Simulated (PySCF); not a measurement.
Two species compared at the same levels of theory.

First species: 2-cyclopenten-1-one, C5H6O.
Bonds: O1–C2 (double), C2–C3, C3–C4 (double), C4–C5, C5–C6, C2–C6. Hydrogens: H7 on C3; H8 on C4; H9, H10 on C5; H11, H12 on C6.

Second species: cis-1-chloro-2-fluoroethylene, C2H2ClF.
SMILES: `F/C=C\Cl`

Levels: CAM-B3LYP/def2-SVPD for dipole moment, HOMO energy, LUMO energy, HOMO–LUMO gap, static isotropic polarisability and electronic spatial extent ⟨r²⟩ about the centre of nuclear charge; TDDFT CAM-B3LYP/def2-SVPD for lowest singlet excitation; TDA CAM-B3LYP/def2-SVPD for lowest triplet excitation (Tamm–Dancoff); GFN2-xTB for rotational constant A and rotational constant C. Geometries: GFN2-xTB. Each structure is a single optimised conformer of the isolated species, non-relativistic unless stated; the electronic structure was computed with PySCF and density fitting.

Values for the first species:

- Dipole moment: 4.13 D
- HOMO energy: -8.63 eV
- LUMO energy: -0.27 eV
- HOMO–LUMO gap: 8.36 eV
- Lowest singlet excitation: 4.01 eV
- Lowest triplet excitation (Tamm–Dancoff): 3.55 eV
- Static isotropic polarisability: 58.8 au
- Electronic spatial extent ⟨r²⟩ about the centre of nuclear charge: 502 bohr²
- Rotational constant A: 7.582 GHz
- Rotational constant C: 2.525 GHz

(1) Estimate the same properties for the second species, and the change in each.

Answers

(1) 
```json
{"property": "dipole moment", "first": "4.13 D", "second": "2.22 D", "second less first": "-1.91 D"}
{"property": "HOMO energy", "first": "-8.63 eV", "second": "-8.96 eV", "second less first": "-0.33 eV"}
{"property": "LUMO energy", "first": "-0.27 eV", "second": "0.94 eV", "second less first": "+1.21 eV"}
{"property": "HOMO–LUMO gap", "first": "8.36 eV", "second": "9.90 eV", "second less first": "+1.54 eV"}
{"property": "lowest singlet excitation", "first": "4.01 eV", "second": "6.43 eV", "second less first": "+2.42 eV"}
{"property": "lowest triplet excitation (Tamm–Dancoff)", "first": "3.55 eV", "second": "4.26 eV", "second less first": "+0.71 eV"}
{"property": "static isotropic polarisability", "first": "58.8 au", "second": "40.3 au", "second less first": "-18.5 au"}
{"property": "electronic spatial extent ⟨r²⟩ about the centre of nuclear charge", "first": "502 bohr²", "second": "372 bohr²", "second less first": "-130 bohr²"}
{"property": "rotational constant A", "first": "7.582 GHz", "second": "16.761 GHz", "second less first": "+9.179 GHz"}
{"property": "rotational constant C", "first": "2.525 GHz", "second": "3.017 GHz", "second less first": "+0.492 GHz"}
```

On the first: The vertical singlet–triplet gap S1 − T1 is 0.46 eV (TDDFT singlet less Tamm–Dancoff triplet; S1: HOMO→LUMO, weight 0.93; T1: HOMO→LUMO, weight 0.91). In wavenumbers S1 is 32300 cm⁻¹ (1 eV = 8065.54 cm⁻¹).

On the second: In wavenumbers S1 is 51900 cm⁻¹ (1 eV = 8065.54 cm⁻¹). The polarisability is 5.97 Å³ as a volume (1 au = 0.148185 Å³), or 1.01 au for each of the 40 electrons.

Time and hardware: of two timed runs behind this (TDDFT CAM-B3LYP/def2-SVPD; inputs of 6 to 12 atoms), the shorter took 6.4 s of wall time and the longer 21 s, on one thread (processor not recorded).
